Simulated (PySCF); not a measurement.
Fill in the blanks.

Species: C4H9NO.
Geometry (PBE0-D3(BJ)/def2-SVP, Å), atoms numbered from 1 in this order:
```xyz
15
C4H9NO angstrom
C     -0.6465   -1.3207   -0.0230
C     -0.0629    0.0858   -0.1784
C     -1.1445    1.1230   -0.4303
C      0.7302    0.4419    1.0777
N      1.9804   -0.0916    1.1344
O      0.2731    1.1202    1.9743
H     -1.3210   -1.3598    0.8465
H     -1.2264   -1.6017   -0.9153
H      0.1378   -2.0783    0.1256
H      0.6397    0.0770   -1.0318
H     -1.7241    0.8713   -1.3311
H     -0.7156    2.1269   -0.5614
H     -1.8270    1.1711    0.4303
H      2.5364    0.0700    1.9636
H      2.3703   -0.6352    0.3794
```

```tsv
property	level	value
point group	PBE0-D3(BJ)/def2-SVP	?
rotational constants A, B, C	PBE0-D3(BJ)/def2-SVP	?
dipole moment	PBE0/pcSseg-1	3.72 D
HOMO energy	PBE0/pcSseg-1	?
LUMO energy	PBE0/pcSseg-1	0.80 eV
13C chemical shifts (computed TMS as zero) by class	GIAO PBE0/pcSseg-1	176.6 (C4), 36.0 (C2), 21.3 (C1/C3) ppm
1H chemical shifts (computed TMS as zero) by class	GIAO PBE0/pcSseg-1	?
isotropic shieldings of nuclei other than C and H, by class	GIAO PBE0/pcSseg-1	?
largest of the computed one-bond spin–spin couplings (means over like bonds)	B3LYP/pcJ-1, spin–dipole term left out for some pairs	13C–1H +134.4 (C1–H7 and 5 like it), 13C–1H +128.7 (C2–H10), 15N–1H -95.6 (N5–H14), 15N–1H -94.9 (N5–H15), 13C–13C +50.6 (C2–C4), 13C–13C +36.6 (C1–C2 and 1 like it), 17O–13C +29.4 (O6–C4), 15N–13C -15.9 (N5–C4) Hz
```

The electronic properties come from PySCF, for the isolated species, density fitting. NMR classes are plain means over equivalent atoms (diastereotopic ones count apart unless rotation or inversion swaps them), as if these changed places fast; in this geometry the members of some classes differ.

Q: What are the isotropic shieldings of nuclei other than C and H, by class?

A: 153 (N5), -79 (O6) ppm.

Q: The 1H chemical shifts (computed TMS as zero) by class?

A: 4.45 (H15), 4.24 (H14), 1.78 (H10), 1.08 (H7/H8/H9/H11/H12/H13) ppm.

Q: What is the HOMO energy?

A: -7.21 eV.

Q: What are the rotational constants A, B, C?

A: 4.885, 2.998, 2.280 GHz.

Q: Give the point group.

A: C1.

The dipole equals about 12.4 × 10⁻³⁰ C·m (1 D = 3.33564 × 10⁻³⁰ C·m). With B = h/(8π²I), that is 505.379 GHz u Å² over I, the principal moments of inertia are 103.5, 168.6 and 221.6 u Å² (most abundant isotopes). The rotational constants make it an asymmetric top with κ = (2B − A − C)/(A − C) = -0.45, nearer the prolate limit (−1).

One conformer stands for the species.

Wall-clock times with 15 atoms in the input: PBE0/pcSseg-1 NMR shielding, 15 s; B3LYP/pcJ-1 indirect spin-spin coupling, 27 s; PBE0-D3(BJ)/def2-SVP geometry optimisation, 33 s. They ran on one thread of Intel Xeon at 2.3 GHz. This isn't a like-for-like benchmark. The hosts were shared with other jobs.
